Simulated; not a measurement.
Ideal-gas functions of BH₄NS, SMILES `NBS` at 298.15 K and 1 bar, from a frequency run at PBE0-D4/def2-TZVP.

Molar mass 60.92 g/mol, point group Cs (symmetry number 1), electronic degeneracy 1, moments of inertia 10.945, 95.172, 106.117 u Å². Harmonic wavenumbers (cm⁻¹, unscaled): 307, 317, 506, 577, 693, 810, 883, 944, 1142, 1354, 1638, 2642, 2739, 3624, 3723.

Use S(trans) = R[1.5 ln M + 2.5 ln T − 1.1517]; rotational temperatures θ = 24.2544 K / I; S(rot) = R[ln(√π/σ · √(T³/θAθBθC)) + 1.5]; for each mode x = 1.438777 ν̃/T, S = R[x/(eˣ − 1) − ln(1 − e⁻ˣ)] and H = RT x/(eˣ − 1); 1 cm⁻¹ = 0.0119627 kJ/mol; R = 8.31446 J/(mol·K).

Problem. By hand: the entropy, in J/(mol·K).

Solution. Translation 160.1. Rotation: θ = 2.216, 0.2548, 0.2286 K, giving 96.8. Vibration, mode by mode: 5.77, 5.55, 2.69, 2.05, 1.32, 0.83, 0.63, 0.49, 0.22, 0.09, 0.03, 0.00, 0.00, 0.00, 0.00, in all 19.7. Electronic 0.0. Sum 276.6 J/(mol·K).

Problem. By hand: H − E and G − E in kJ/mol, counted from the electronic energy.

Solution. Zero-point energy ½ × 21899 × 0.0119627 = 131.0; thermal vibration 4.0; translation, rotation and pV give 4 RT = 9.9. H − E = 144.9 kJ/mol, and G − E = 144.9 − 298.15 × 276.6/1000 = 62.4 kJ/mol.

Vibration gives 7 % of the entropy. The sum counts one conformer and one mirror image; others add a mixing term.

Wall-clock times of runs on this molecule (7 atoms): PBE0-D4/def2-TZVP relaxation, 16 s; PBE0-D4/def2-TZVP vibrational analysis, 53 s. They ran on 2 threads (processor not recorded). The program was a development build.
